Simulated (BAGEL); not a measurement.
**UHF/6-31G(d) (density fitting with qzvpp-jkfit, spherical functions) run of BH2SO (SMILES O[B]S)**

What is the vertical ionisation energy of BH2SO at UHF/6-31G* (density fitting with qzvpp-jkfit, spherical functions)? 

Program for the calculation: BAGEL 1.2.2.

## Step 1: The molecule

BH2SO has 5 atoms, charge 0, and is taken as a doublet. SMILES: `O[B]S`. Geometry: relaxed at PBE0-D4/def2-TZVP. This is a higher conformer, about 7 kJ/mol above the lowest found by a separate search.

Bond lengths: O1–B2 1.334 Å, B2–S3 1.785 Å, O1–H4 0.966 Å, S3–H5 1.356 Å. Angles: O1–B2–S3 132.0°, B2–O1–H4 116.7°, B2–S3–H5 99.8°.

## Step 2: A single-point energy at UHF/6-31G(d) (density fitting with qzvpp-jkfit, spherical functions)

File hf.json:

```json
{ "bagel": [

{
  "title": "molecule",
  "basis": "6-31gs.json",
  "df_basis": "qzvpp-jkfit",
  "angstrom": "true",
  "geometry": [
    { "atom": "O", "xyz": [   -1.294700,   -0.054700,   -0.435600 ] },
    { "atom": "B", "xyz": [   -0.454300,    0.825600,    0.109700 ] },
    { "atom": "S", "xyz": [    1.253800,    0.694200,    0.611100 ] },
    { "atom": "H", "xyz": [   -0.947100,   -0.940000,   -0.604700 ] },
    { "atom": "H", "xyz": [    1.492100,   -0.598600,    0.278200 ] }
  ]
},
{ "title": "uhf", "nopen": 1 },
{ "title": "print", "file": "orbitals.molden", "orbitals": "true" }

]}
```

The basis set 6-31G* is read from a file made from the Basis Set Exchange's data (not shown).

Command:

```console
$ BAGEL_NUM_THREADS=1 BAGEL hf.json > hf.out
```

The program printed:

```text
* using 1 threads per process

  ===============================================================
  ===============================================================

  *** Geometry ***

  { "atom" : "O", "xyz" : [     -2.446628,     -0.103368,     -0.823165 ] },
  { "atom" : "B", "xyz" : [     -0.858503,      1.560158,      0.207303 ] },
  { "atom" : "S", "xyz" : [      2.369339,      1.311848,      1.154812 ] },
  { "atom" : "H", "xyz" : [     -1.789760,     -1.776343,     -1.142717 ] },
  { "atom" : "H", "xyz" : [      2.819660,     -1.131190,      0.525722 ] },

  Number of auxiliary basis functions:      316

  Since a DF basis is specified, we compute 2- and 3-index integrals:
    o Being stored without compression. Storage requirement is 0.006 GB

  Number of basis functions:       50
  Number of electrons      :       31

    * METHOD: MOLECULE                             0.07

  *** Open-shell HF ***

  === Nuclear Repulsion ===
    80.8497724227

      * DIIS with orbital gradients will be used.

  === UHF iteration (6-31gs.json) ===
      0       -498.05510268          0.05505572           0.02
      1       -498.16749009          0.03595669           0.02
      2       -498.20367275          0.02297120           0.02
      3       -498.22602761          0.00194740           0.02
      4       -498.22704866          0.00044104           0.02
      5       -498.22714926          0.00016845           0.02
      6       -498.22717902          0.00004803           0.02
      7       -498.22718458          0.00001576           0.02
      8       -498.22718587          0.00000579           0.02
      9       -498.22718617          0.00000229           0.02
     10       -498.22718624          0.00000109           0.02
     11       -498.22718625          0.00000055           0.02
     12       -498.22718626          0.00000026           0.02
     13       -498.22718626          0.00000009           0.02
     14       -498.22718626          0.00000004           0.02
     15       -498.22718626          0.00000002           0.02
     16       -498.22718626          0.00000001           0.02
    * SCF iteration converged.

    * S^2 (UHF) is 0.7551

    * Permanent dipole moment:
           (   -0.158501,     0.973061,     0.257008) a.u.

    * METHOD: UHF                                  0.43

    * METHOD: PRINT                                0.00

  ===============================================================
```

It took 0.62 s on 1 thread of Arm Neoverse V2, shared host.

## Step 3: The singlet cation at the same level

File input.json:

```json
{ "bagel": [

{
  "title": "molecule",
  "basis": "6-31gs.json",
  "df_basis": "qzvpp-jkfit",
  "angstrom": "true",
  "geometry": [
    { "atom": "O", "xyz": [   -1.294700,   -0.054700,   -0.435600 ] },
    { "atom": "B", "xyz": [   -0.454300,    0.825600,    0.109700 ] },
    { "atom": "S", "xyz": [    1.253800,    0.694200,    0.611100 ] },
    { "atom": "H", "xyz": [   -0.947100,   -0.940000,   -0.604700 ] },
    { "atom": "H", "xyz": [    1.492100,   -0.598600,    0.278200 ] }
  ]
},
{
  "title": "hf",
  "charge": 1
},
{
  "title": "print",
  "file": "orbitals.molden",
  "orbitals": "true"
}

]}
```

The basis set 6-31G* is read from a file made from the Basis Set Exchange's data (not shown).

Command:

```console
$ BAGEL_NUM_THREADS=1 BAGEL input.json > input.out
```

The program printed:

```text
* using 1 threads per process

  ===============================================================
  ===============================================================

  *** Geometry ***

  { "atom" : "O", "xyz" : [     -2.446628,     -0.103368,     -0.823165 ] },
  { "atom" : "B", "xyz" : [     -0.858503,      1.560158,      0.207303 ] },
  { "atom" : "S", "xyz" : [      2.369339,      1.311848,      1.154812 ] },
  { "atom" : "H", "xyz" : [     -1.789760,     -1.776343,     -1.142717 ] },
  { "atom" : "H", "xyz" : [      2.819660,     -1.131190,      0.525722 ] },

  Number of auxiliary basis functions:      316

  Since a DF basis is specified, we compute 2- and 3-index integrals:
    o Being stored without compression. Storage requirement is 0.006 GB

  Number of basis functions:       50
  Number of electrons      :       31

    * METHOD: MOLECULE                             0.07

  *** RHF ***

  === Nuclear Repulsion ===
    80.8497724227

      * DIIS with orbital gradients will be used.

  === RHF iteration (6-31gs.json) ===
      0       -497.77415481          0.02829088           0.01
      1       -497.87055939          0.01969227           0.01
      2       -497.92739051          0.00228954           0.01
      3       -497.92892783          0.00045571           0.01
      4       -497.92898699          0.00010402           0.01
      5       -497.92899222          0.00002767           0.01
      6       -497.92899265          0.00001267           0.01
      7       -497.92899276          0.00000504           0.01
      8       -497.92899279          0.00000115           0.01
      9       -497.92899279          0.00000060           0.01
     10       -497.92899279          0.00000017           0.01
     11       -497.92899279          0.00000006           0.01
     12       -497.92899279          0.00000001           0.01
     13       -497.92899279          0.00000001           0.01
    * SCF iteration converged.

    * Permanent dipole moment:
           (    0.500045,     0.312650,     0.257645) a.u.

    * METHOD: HF                                   0.21

    * METHOD: PRINT                                0.00

  ===============================================================
```

Wall time 0.4 s (1 thread of Arm Neoverse V2, shared host).

## Step 4: What came out

Level: UHF/6-31G* (density fitting with qzvpp-jkfit, spherical functions).

| quantity | value |
| --- | --- |
| doublet BH2SO: total energy | -498.22719 Eh |
| doublet BH2SO: dipole moment | 2.59 D |
| doublet BH2SO: ⟨S²⟩ | 0.755 |
| singlet cation: total energy | -497.92899 Eh |
| singlet cation: HOMO energy | -17.43 eV |
| singlet cation: LUMO energy | -6.86 eV |
| singlet cation: HOMO–LUMO gap | 10.57 eV |
| vertical ionisation energy (to the singlet cation) | 8.114 eV |

The vertical ionisation energy comes to 8.11 eV (187 kcal/mol).
